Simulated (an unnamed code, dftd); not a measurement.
Reaction: NH3 (azane, SMILES N) + H+ → NH4+ (SMILES [NH4+])
Each species at its own B3LYP-D3(BJ)/def2-TZVP minimum (unnamed code).

Quantity: proton affinity (enthalpy at 298 K, B3LYP-D3(BJ) rigid-rotor harmonic-oscillator terms), positive where energy is released, in kcal/mol. Open shells are spin-unrestricted; no spin-orbit coupling. Correlated methods leave the cores frozen. Rows without X2C or -DK are non-relativistic. CBS(X,Y): correlation extrapolated as X^-3, Hartree-Fock from the larger set (Q,5: extrapolated as (X+1)exp(-9√X)). A bracket is a step between two methods taken in the basis named. The functionals are non-relativistic, so their misses hold any scalar relativity. Double hybrids freeze cores in their MP2 part. 'core' is core correlation in cc-pwCVTZ, 'X2C' scalar relativity in cc-pVTZ-DK, both at CCSD(T).

Compared with CCSD(T)/CBS(cc-pVQZ,cc-pV5Z) + [CCSDT(Q) - CCSD(T)]/cc-pVQZ + [CCSDTQ - CCSDT(Q)]/cc-pVDZ + core + X2C (unnamed code): 203.5 kcal/mol.

Costs are rough ratios of core time, to one figure, on one kind of shared machine, summed over the single points of the molecules; atoms, geometries and frequencies are left out. The first row took roughly 2 core seconds; short runs hold start-up time.

```json
[
 {"level": "B3LYP-D3(BJ)/def2-TZVPD", "program": "unnamed code + dftd3", "cost relative to the first row": "1"},
 {"level": "r2SCAN-D4/def2-TZVPD", "program": "unnamed code + dftd4", "cost relative to the first row": "1"},
 {"level": "B2GP-PLYP/def2-TZVPD", "program": "unnamed code", "cost relative to the first row": "2"},
 {"level": "CCSD(T)/cc-pVTZ", "program": "unnamed code", "cost relative to the first row": "4"},
 {"level": "CCSDTQ/cc-pVDZ", "program": "unnamed code", "cost relative to the first row": "60"},
 {"level": "CCSDT(Q)/cc-pVTZ", "program": "unnamed code", "cost relative to the first row": "70"},
 {"level": "CCSDT(Q)/cc-pVQZ", "program": "unnamed code", "cost relative to the first row": "800"}
]
```

Task: Among the rows that cost no more than CCSD(T)/cc-pVTZ, which comes nearest?

Result: B3LYP-D3(BJ)/def2-TZVPD.
```csv
level,difference (kcal/mol)
B3LYP-D3(BJ)/def2-TZVPD,-0.1
r2SCAN-D4/def2-TZVPD,1.0
B2GP-PLYP/def2-TZVPD,-0.5
CCSD(T)/cc-pVTZ,3.3
CCSDTQ/cc-pVDZ,8.5
CCSDT(Q)/cc-pVTZ,3.2
CCSDT(Q)/cc-pVQZ,1.4
```
